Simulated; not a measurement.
Starting geometry of a relaxation: Acetylene (intended: SMILES C#C), every atom displaced at random, sigma 0.10 A.

```xyz
4

C     -0.6080     0.0937    -0.2600
C      0.5025    -0.1629     0.2939
H     -1.4668     0.1946    -0.5554
H      1.5723    -0.1253     0.5215
```
Charge 0, spin multiplicity 1.

Task: What does the optimisation end at, by PBE/def2-TZVP, restricted?

Result: After 5 energy evaluations the energy has fallen by 20.4 kcal/mol and the intended bonds are there. The end point (D∞h): minimum.

Final geometry:
```xyz
4

C     -0.5625     0.0676    -0.2089
C      0.5626    -0.0672     0.2088
H     -1.5606     0.1870    -0.5788
H      1.5605    -0.1873     0.5790
```

Bonds are judged by distance (1.2 times the sum of covalent radii, 1.32 for bridging hydrogen, 1.5 where pieces are held stiffly; atoms across a flat four-ring of two O, N, S or halogen bridges, and doubly bridged s-block atoms, are not joined).
